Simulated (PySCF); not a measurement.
All of these have the formula C5H7N. Level of theory: TDDFT B3LYP/def2-SVPD, vertical, gas phase, core orbitals frozen in the response in PySCF 2.14.0, density-fitted response routines. Geometries: PBE0-D3(BJ)/def2-SVP; one conformer of each isolated species. Triplets are in the Tamm–Dancoff approximation.

A. `[H]/N=C/[C@]12C[C@H]1C2`
B. `C=N[C@@H]1C(=C)C1`
C. `C=N[C@]12C[C@H]1C2`
D. `C=C(C)CC#N`

Lowest singlet levels (six at most, fewer where fewer were computed) with oscillator strengths:

1. 5.24 eV (f 0.004); 5.83 eV (f 0.303); 6.47 eV (f 0.020); 6.93 eV (f 0.015); 6.97 eV (f 0.015); 7.10 eV (f 0.005); T1 4.21 eV
2. 4.74 eV (f 0.032); 5.56 eV (f 0.261); 6.31 eV (f 0.024); 6.74 eV (f 0.011); 6.92 eV (f 0.019); 7.02 eV (f 0.012); T1 3.77 eV
3. 6.62 eV (f 0.070); 7.03 eV (f 0.135); 7.18 eV (f 0.052); 7.40 eV (f 0.001); 7.50 eV (f 0.028); 7.56 eV (f 0.151); T1 4.35 eV
4. 4.97 eV (f 0.002); 5.84 eV (f 0.049); 5.94 eV (f 0.004); 6.00 eV (f 0.050); 6.52 eV (f 0.264); 6.71 eV (f 0.051); T1 4.19 eV

Question: Which spectrum belongs to which structure?

Answer: 1 = A, 2 = C, 3 = D, 4 = B.
- A: S1 at 5.24 eV, HOMO-1→LUMO (94%); Löwdin shares by element: HOMO carbon 55% or more, nitrogen 18% (atoms not listed hold the other 27%); LUMO carbon 51% or more, nitrogen 32% (atoms not listed hold the other 17%); HOMO -6.84 and LUMO -0.64 eV.
- B: S1 at 4.97 eV, HOMO→LUMO (76%), HOMO-1→LUMO (15%); Löwdin shares by element: HOMO nitrogen 42%, carbon 31% or more (atoms not listed hold the other 28%); LUMO carbon 46% or more, nitrogen 29% (atoms not listed hold the other 25%); HOMO -7.20 and LUMO -0.79 eV.
- C: S1 at 4.74 eV, HOMO-1→LUMO (51%), HOMO→LUMO (48%); Löwdin shares by element: HOMO carbon 55% or more, nitrogen 17% (atoms not listed hold the other 28%); LUMO carbon 44% or more, nitrogen 33%, hydrogen 7% or more (atoms not listed hold the other 16%); HOMO -6.54 and LUMO -0.81 eV.
- D: S1 at 6.62 eV, HOMO→LUMO+1 (56%), HOMO→LUMO (39%); Löwdin shares by element: HOMO carbon 84% or more (atoms not listed hold the other 16%); LUMO carbon 62% or more, hydrogen 6% or more (atoms not listed hold the other 31%); HOMO -7.64 and LUMO -0.60 eV.

Timing: 4 timed runs behind this (TDDFT B3LYP/def2-SVPD; inputs of 13 atoms) took 47 to 96 s of wall time each, on one thread of Arm Neoverse V2 or Intel Xeon Platinum 8488C (where recorded). Some hosts were shared with other jobs.
